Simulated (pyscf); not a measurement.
# Routes from O=Nb(=O)–Cl + hydrogen chloride (HCl)

Candidate steps break at most two bonds and form at most two. Each was searched with GFN2-xTB (tblite) first. PySCF, gas phase, ωB97X-D3(BJ)/def2-SVP geometries. Energies: ωB97M-D3(BJ)/def2-TZVP, eV, from the separated reactants, singlet surface; ΔG‡ with ideal gas, 1 atm, RRHO with modes under 100 cm⁻¹ raised to 100, one conformer, R ln 2 for chiral ones without a mode under 150 cm⁻¹.

| products | type | ΔE‡ | ΔE | ΔG‡ 298 K | ΔG‡ 900 K | ν‡ (cm⁻¹) |
|---|---|---|---|---|---|---|
| O=Nb(=O)–Cl + HCl | four-centre exchange | -0.66 | 0.00 | – | – | 598i |
| O=NbH=O + Cl–Cl | concerted two-bond exchange | 3.21 | +3.61 | – | – | 218i |

A dash marks a saddle under its separated products, where this table gives no free-energy barrier. Row 1: On the reactant side the descent ends in an adduct with a Cl–Nb contact, 1.04 eV under the separated species and 0.18 eV under the saddle at ωB97X-D3(BJ)/def2-TZVP. On the product side the descent ends in an adduct with a Cl–Nb contact, 1.04 eV under the separated species and 0.18 eV under the saddle at ωB97X-D3(BJ)/def2-TZVP. Row 2: On the reactant side the descent ends in an adduct with a Cl–Nb contact, 1.05 eV under the separated species and 4.26 eV under the saddle at ωB97X-D3(BJ)/def2-TZVP. On the product side the descent ends in an adduct with a Cl–Nb contact, 0.68 eV under the separated species and 0.10 eV under the saddle at ωB97X-D3(BJ)/def2-TZVP. 

Plain bond fissions and candidates not yet searched are not listed, and one of them may be faster. Each barrier is that of the saddle found; lower ones may exist. Elements past Kr carry the def2 core potentials, without spin-orbit coupling.
